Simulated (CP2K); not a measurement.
**Cl2 (chlorine) at 5 levels**

We compute a comparison of 5 runs (HF/STO-3G, HF/3-21G, B3LYP/6-31G*, AM1, PM3) of Cl2 (chlorine). 

The results are computed with CP2K 2026.2.

2 further runs of the same task are left out: 2 that didn't finish.

### 1 The molecule

Cl2 has 2 atoms, charge 0, and is taken as a singlet. As SMILES, `ClCl`. The Cl1–Cl2 distance was set to 2.280 Å, away from the relaxed value.

Bond lengths: Cl1–Cl2 2.280 Å.

### 2 A single-point energy at HF/STO-3G (run 1)

run.inp

```
&GLOBAL
  PROJECT_NAME run
  RUN_TYPE ENERGY
  PRINT_LEVEL MEDIUM
&END GLOBAL

&FORCE_EVAL
  METHOD QS
  &DFT
    BASIS_SET_FILE_NAME ./sto_3g.basis
    POTENTIAL_FILE_NAME POTENTIAL
    &QS
      METHOD GAPW
      EPS_DEFAULT 1.0E-10
    &END QS
    &MGRID
      CUTOFF 280
      REL_CUTOFF 50
      NGRIDS 4
    &END MGRID
    &POISSON
      PERIODIC NONE
      POISSON_SOLVER WAVELET
    &END POISSON
    &SCF
      SCF_GUESS ATOMIC
      EPS_SCF 1.0E-07
      MAX_SCF 150
      ADDED_MOS 10
      &DIAGONALIZATION
        ALGORITHM STANDARD
      &END DIAGONALIZATION
      &MIXING
        METHOD DIRECT_P_MIXING
        ALPHA 0.4
      &END MIXING
    &END SCF
    &XC
      &XC_FUNCTIONAL NONE
      &END XC_FUNCTIONAL
      &HF
        FRACTION 1
        &SCREENING
          EPS_SCHWARZ 1.0E-10
        &END SCREENING
        &MEMORY
          MAX_MEMORY 1050
        &END MEMORY
      &END HF
    &END XC
    &PRINT
      &MOMENTS
        PERIODIC F
        REFERENCE COM
        MAX_MOMENT 1
      &END MOMENTS
      &MO ON
        ENERGIES T
        OCCUPATION_NUMBERS T
        NDIGITS 6
        &EACH
          QS_SCF 0
        &END EACH
        ADD_LAST NUMERIC
      &END MO
      &LOWDIN ON
      &END LOWDIN
      &HIRSHFELD OFF
      &END HIRSHFELD
      &MO_MOLDEN ON
        NDIGITS 8
      &END MO_MOLDEN
    &END PRINT
  &END DFT
  &SUBSYS
    &CELL
      ABC 11.9 11.9 11.9
      PERIODIC NONE
    &END CELL
    &COORD
      SCALED T
      Cl   0.58172689   0.47278639   0.54190282
      Cl   0.41827311   0.52721361   0.45809718
    &END COORD
    &KIND Cl
      BASIS_SET STO-3G
      POTENTIAL ALL
      LEBEDEV_GRID 194
      RADIAL_GRID 100
    &END KIND
  &END SUBSYS
&END FORCE_EVAL
```

Run with:

```console
$ OMP_NUM_THREADS=1 cp2k.psmp run.inp > run.out
```

The log of the run:

```text
CP2K| version string:                                       CP2K version 2026.2
[...]
 GLOBAL| Method name                                                        CP2K
[...]
 GLOBAL| Run type                                                         ENERGY
[...]
 DFT| Spin restricted Kohn-Sham (RKS) calculation                            RKS
 DFT| Multiplicity                                                             1
[...]
 DFT| Charge                                                                   0
[...]
 QS| Method:                                                                GAPW
[...]
 QS| Density cutoff [a.u.]:                                                140.0
[...]
 QS| Relative density cutoff [a.u.]:                                        25.0
[...]
                             - Atoms:                                          2
[...]
                             - Spherical basis functions:                     18
[...]
 Number of electrons:                                                         34
[...]
     1 P_Mix/Diag. 0.40E+00    0.9     0.66813001      -908.8088248697 -9.09E+02
[...]
    11 DIIS/Diag.  0.18E-08    0.5     1.3510E-10      -909.0954101166 -1.36E-12
  *** SCF run converged in    11 steps ***
[...]
  Overlap energy of the core charge distribution:               0.00000000000728
  Self energy of the core charge distribution:               -397.68485279341849
  Core Hamiltonian energy:                                   -519.80147385341434
  Hartree energy:                                              66.22549028096883
  Exchange-correlation energy:                                  0.00000000000000
  Hartree-Fock Exchange energy:                               -55.03076870524896
[...]
 ENERGY| Total FORCE_EVAL ( QS ) energy [hartree]           -909.095410116623498
[...]
```

Wall time 6.6 s (1 thread of Arm Neoverse V2, shared host); peak memory 0.69 GiB.

### 3 The energy at HF/3-21G (run 2)

mol.inp

```
&GLOBAL
 PROJECT mol
 RUN_TYPE ENERGY
 PRINT_LEVEL MEDIUM
&END GLOBAL
&FORCE_EVAL
 METHOD QS
 &DFT
  BASIS_SET_FILE_NAME ./3_21g.basis
  POTENTIAL_FILE_NAME POTENTIAL
  &QS
   METHOD GAPW
   EPS_DEFAULT 1.0E-10
  &END QS
  &MGRID
   CUTOFF 280
   REL_CUTOFF 50
   NGRIDS 4
  &END MGRID
  &POISSON
   PERIODIC NONE
   POISSON_SOLVER WAVELET
  &END POISSON
  &SCF
   SCF_GUESS ATOMIC
   EPS_SCF 1.0E-07
   MAX_SCF 150
   ADDED_MOS 3
   &DIAGONALIZATION
    ALGORITHM STANDARD
   &END DIAGONALIZATION
   &MIXING
    METHOD DIRECT_P_MIXING
    ALPHA 0.4
   &END MIXING
  &END SCF
  &XC
   &XC_FUNCTIONAL NONE
   &END XC_FUNCTIONAL
   &HF
    FRACTION 1
    &SCREENING
     EPS_SCHWARZ 1.0E-10
    &END SCREENING
    &MEMORY
     MAX_MEMORY 1050
    &END MEMORY
   &END HF
  &END XC
  &PRINT
   &MOMENTS
    PERIODIC F
    REFERENCE COM
    MAX_MOMENT 1
   &END MOMENTS
   &MO ON
    ENERGIES T
    OCCUPATION_NUMBERS T
    NDIGITS 6
    &EACH
     QS_SCF 0
    &END EACH
    ADD_LAST NUMERIC
   &END MO
   &LOWDIN ON
   &END LOWDIN
   &HIRSHFELD OFF
   &END HIRSHFELD
  &END PRINT
 &END DFT
 &SUBSYS
  &CELL
   ABC 11.9 11.9 11.9
   PERIODIC NONE
  &END CELL
  &COORD
   Cl     1.099410    -0.366084     0.563687
   Cl    -0.845690     0.281600    -0.433600
  &END COORD
  &TOPOLOGY
   &CENTER_COORDINATES
   &END CENTER_COORDINATES
  &END TOPOLOGY
  &KIND Cl
   BASIS_SET 3-21G
   POTENTIAL ALL
   LEBEDEV_GRID 194
   RADIAL_GRID 100
  &END KIND
 &END SUBSYS
&END FORCE_EVAL
```

Run with:

```console
$ OMP_NUM_THREADS=1 cp2k.psmp mol.inp > mol.out
```

The log of the run:

```text
CP2K| version string:                                       CP2K version 2026.2
[...]
 GLOBAL| Method name                                                        CP2K
[...]
 GLOBAL| Run type                                                         ENERGY
[...]
 DFT| Spin restricted Kohn-Sham (RKS) calculation                            RKS
 DFT| Multiplicity                                                             1
[...]
 DFT| Charge                                                                   0
[...]
 QS| Method:                                                                GAPW
[...]
 QS| Density cutoff [a.u.]:                                                140.0
[...]
 QS| Relative density cutoff [a.u.]:                                        25.0
[...]
                             - Atoms:                                          2
[...]
                             - Spherical basis functions:                     26
[...]
 Number of electrons:                                                         34
[...]
     1 P_Mix/Diag. 0.40E+00    0.9     0.26271179      -914.3955229904 -9.14E+02
[...]
    11 DIIS/Diag.  0.93E-07    0.5     0.00000007      -914.5419469684 -1.25E-12
  *** SCF run converged in    11 steps ***
[...]
  Overlap energy of the core charge distribution:               0.00000000000728
  Self energy of the core charge distribution:               -397.68485279341849
  Core Hamiltonian energy:                                   -527.03652451442167
  Hartree energy:                                              64.75364516938104
  Exchange-correlation energy:                                  0.00000000000000
  Hartree-Fock Exchange energy:                               -54.94158248272691
[...]
 ENERGY| Total FORCE_EVAL ( QS ) energy [hartree]           -914.541946968449452
[...]
```

Run time: 6.6 s. Hardware: 1 thread of Arm Neoverse V2, shared host; peak memory 0.69 GiB.

Runs 3 to 4 aren't shown in full; the table further down has their settings and results.

### 4 A single-point energy at PM3 (run 5)

molecule.xyz

```xyz
2

Cl     1.099410    -0.366084     0.563687
Cl    -0.845690     0.281600    -0.433600
```

calc.inp

```
&GLOBAL
   PROJECT_NAME calc
   RUN_TYPE ENERGY
   PRINT_LEVEL MEDIUM
&END GLOBAL

&FORCE_EVAL
   METHOD Quickstep
   &DFT
      &QS
         METHOD PM3
         EPS_DEFAULT 1.0E-10
         &SE
            &COULOMB
               CUTOFF [angstrom] 50
               RC_RANGE [angstrom] 0
            &END COULOMB
            &EXCHANGE
               CUTOFF [angstrom] 50
               RC_RANGE [angstrom] 0
            &END EXCHANGE
         &END SE
      &END QS
      ! cluster boundary conditions
      &POISSON
         PERIODIC NONE
         POISSON_SOLVER ANALYTIC
      &END POISSON
      ! SCF settings
      &SCF
         SCF_GUESS ATOMIC
         EPS_SCF 1.0E-06
         MAX_SCF 150
         ADDED_MOS 2
         &DIAGONALIZATION
            ALGORITHM STANDARD
         &END DIAGONALIZATION
         &MIXING
            METHOD DIRECT_P_MIXING
            ALPHA 0.4
         &END MIXING
      &END SCF
      &PRINT
         &MOMENTS
            PERIODIC F
            REFERENCE COM
            MAX_MOMENT 1
         &END MOMENTS
         &MO ON
            ENERGIES T
            OCCUPATION_NUMBERS T
            NDIGITS 6
            &EACH
               QS_SCF 0
            &END EACH
            ADD_LAST NUMERIC
         &END MO
         &HIRSHFELD OFF
         &END HIRSHFELD
      &END PRINT
   &END DFT
   &SUBSYS
      &CELL
         ABC 17.9 16.6 17
         PERIODIC NONE
      &END CELL
      &TOPOLOGY
         COORD_FILE_NAME molecule.xyz
         COORD_FILE_FORMAT XYZ
         &CENTER_COORDINATES
         &END CENTER_COORDINATES
      &END TOPOLOGY
   &END SUBSYS
&END FORCE_EVAL
```

Run with:

```console
$ OMP_NUM_THREADS=1 cp2k.psmp -i calc.inp > calc.out 2>&1
```

The log of the run:

```text
CP2K| version string:                                       CP2K version 2026.2
[...]
 GLOBAL| Method name                                                        CP2K
[...]
 GLOBAL| Run type                                                         ENERGY
[...]
 *** WARNING in qs_environment.F:2210 :: More added MOs requested than     ***
 *** available. The full set of unoccupied MOs will be used. Use           ***
 *** 'ADDED_MOS -1' to always use all available MOs and to get rid of this ***
[...]
                             - Atoms:                                          2
[...]
                             - Spherical basis functions:                      8
[...]
 Number of electrons:                                                         14
[...]
     1 P_Mix/Diag. 0.40E+00    0.0     0.72587743       -22.0949328556 -2.21E+01
[...]
     9 DIIS/Diag.  0.29E-05    0.0     0.00000053       -23.2582095740 -4.75E-09
  *** SCF run converged in     9 steps ***
  Core-core repulsion energy [eV]:                            289.18048587343600
  Core Hamiltonian energy [eV]:                              -942.99229283904469
  Two-electron integral energy [eV]:                           41.84747686412173
  Electronic energy [eV]:                                    -922.06855440698382
  Total energy [eV]:                                         -632.88806853354777
  Atomic reference energy [eV]:                               632.90414656459643
  Heat of formation [kcal/mol]:                                 0.37076823341613
[...]
 SE_DIPOLE| Moment [Debye]          0.00000000      -0.00000000       0.00000000
 SE_DIPOLE| Derivative [a.u.]       0.00000000       0.00000000       0.00000000
 ENERGY| Total FORCE_EVAL ( QS ) energy [hartree]            -23.258209573970639
[...]
```

It took 0.2 s on 1 thread of Arm Neoverse V2, shared host.

### 5 All runs side by side

| run | level | properties | added orbitals | energy (Eh) | dipole moment (D) | HOMO energy (eV) | LUMO energy (eV) | wall time |
| --- | --- | --- | --- | --- | --- | --- | --- | --- |
| 1 | HF/STO-3G | (lowdin, molden) | 10 | -909.095410 | 0.00 | -11.49 | 0.80 | 6.6 s |
| 2 | HF/3-21G | (lowdin) | 3 | -914.541947 | 0.00 | -13.01 | -1.78 | 6.6 s |
| 3 | B3LYP/6-31G* (spherical functions) | (lowdin) | 10 | -920.330600 | 0.00 | -8.95 | -5.51 | 16 s |
| 4 | AM1 | – | – | -27.419069 | 0.00 | – | – | 0.26 s |
| 5 | PM3 | – | 2 | -23.258210 | 0.00 | -10.93 | -2.42 | 0.2 s |

### 6 Outcome

```
                quantity         value
     run 5: total energy  -23.25821 Eh
    run 5: dipole moment        0.00 D
      run 5: HOMO energy     -10.93 eV
      run 5: LUMO energy      -2.42 eV
    run 5: HOMO–LUMO gap       8.51 eV
run 5: heat of formation  0.4 kcal/mol
```

**Reading.** Over runs 1, 2, 3, 5 the HOMO–LUMO gap runs from 3.43 eV (B3LYP/6-31G*) to 12.29 eV (HF/STO-3G). The two ends differ in method and basis. In run 1 the basis is minimal, so the values are rough. Force-field and semi-empirical energies have zeros of their own, so their totals don't compare. All runs together took 29 s, the longest 16 s.
